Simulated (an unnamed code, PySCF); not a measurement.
Wanted: the gas-phase enthalpy of formation of C1=CO1 at 298 K. Reaction (SMILES): C1=CO1 + 2 C (CH4) + O (H2O) → C=C (C2H4) [ethene] + 2 CO (CH4O); bond separation energy.

Structures are relaxed separately at B3LYP-D3(BJ)/def2-TZVP in the unnamed code. Cores are frozen in the correlated levels unless marked. UHF or UKS for open shells. No spin-orbit coupling. No relativistic terms. Basis-set limits of correlation are two-point, X^-3; Hartree-Fock from the larger set. Unstable Hartree-Fock reference: C1=CO1 (oxirene). Its relaxed ring is lopsided, with one C-O bond much longer than the other, and all levels use this geometry rather than a symmetric ring. Thermal terms are rigid-rotor harmonic-oscillator values from B3LYP-D3(BJ) frequencies (PySCF) at 298.15 K and 1 atm. 1 Eh = 627.5095 kcal/mol. PBE is always shown; the other two functionals were drawn at random. The atomisation route leaves out scalar relativity and anharmonic zero-point terms, the atoms' spin-orbit terms, and in the frozen-core level the core correlation. Atomic data: G2/97 table in ASE.

Tabulated enthalpies of formation of the partners: C (CH4) -17.8 kcal/mol, ATcT 1.112; C=C (C2H4) 12.6 kcal/mol, ATcT 1.112; CO (CH4O) -48.0 kcal/mol, ATcT 1.112; O (H2O) -57.8 kcal/mol, ATcT 1.112.

```json
[
 {"level": "PBE/def2-TZVPD (unnamed code)", "computed ΔH of the reaction (kcal/mol)": "-51.1", "ΔHf by atomisation and measured atoms (kcal/mol)": "40.4"},
 {"level": "PBE0-D4/def2-TZVPD (unnamed code + dftd4)", "computed ΔH of the reaction (kcal/mol)": "-58.4", "ΔHf by atomisation and measured atoms (kcal/mol)": "62.3"},
 {"level": "wB97M-V/def2-TZVPD (unnamed code)", "computed ΔH of the reaction (kcal/mol)": "-57.0", "ΔHf by atomisation and measured atoms (kcal/mol)": "65.1"},
 {"level": "CCSD(T)/CBS(cc-pVTZ,cc-pVQZ) (unnamed code)", "computed ΔH of the reaction (kcal/mol)": "-56.4", "ΔHf by atomisation and measured atoms (kcal/mol)": "67.5"}
]
```

Q: Derive ΔHf from the reaction at each level, and compare how far the levels part by the two routes.

A: 
The partners sum to 10.0 kcal/mol (products minus other reactants), so ΔHf = (10.0 - ΔH):
- PBE/def2-TZVPD: 61.1
- PBE0-D4/def2-TZVPD: 68.4
- wB97M-V/def2-TZVPD: 67.0
- CCSD(T)/CBS(cc-pVTZ,cc-pVQZ): 66.4
All levels span 7.3 kcal/mol by the reaction and 27.1 by atomisation; without PBE they span 2.0 and 5.2. The target has no sound value in the tables used.
